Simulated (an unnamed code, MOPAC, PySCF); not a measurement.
Series SiXY, Y = H, computed as singlets and as triplets. Isolated molecules, 0 K electronic values unless said otherwise. One relaxed conformer stands for each flexible species; it need not be the lowest. Strings in code marks are SMILES.

Quantity: adiabatic spin-state energy, in eV. For a triplet the (2e,2o) space is a single restricted open-shell determinant. HF references are unrestricted for open shells and restricted for singlets. The restricted reference of `[SiH2]`, `F[SiH]`, `[SiH]Cl`, `O[SiH]` and `[SiH]S` is unstable towards unrestricted orbitals. Semi-empirical values (MOPAC) are differences of heats of formation.

Level 1: frozen-core CCSD(T) with HF/cc-pVQZ and the correlation energy extrapolated as X^-3 from cc-pVTZ and cc-pVQZ // PBE0-D3(BJ)/def2-TZVP (unnamed code)
Level 2: frozen-core SC-NEVPT2@CASSCF(2e,2o)/cc-pVTZ // PBE0-D3(BJ)/def2-TZVP (unnamed code)
Level 3: BP86/6-31G* // PBE0-D3(BJ)/def2-TZVP (PySCF)
Level 4: PM7 // PBE0-D3(BJ)/def2-TZVP (MOPAC)

```
species                                         level 1  level 2  level 3  level 4
----------------------------------------------  -------  -------  -------  -------
`[SiH2]`: multiplicity 3 minus multiplicity 1      0.88     0.80     0.75    -0.92
`F[SiH]`: multiplicity 3 minus multiplicity 1      1.68     1.60     1.61   -0.342
`[SiH]S`: multiplicity 3 minus multiplicity 1      1.57     1.46     1.48    -0.77
`O[SiH]`: multiplicity 3 minus multiplicity 1      1.72     1.63     1.65   -0.254
`[SiH]Cl`: multiplicity 3 minus multiplicity 1     1.48     1.39     1.38    -0.57
```
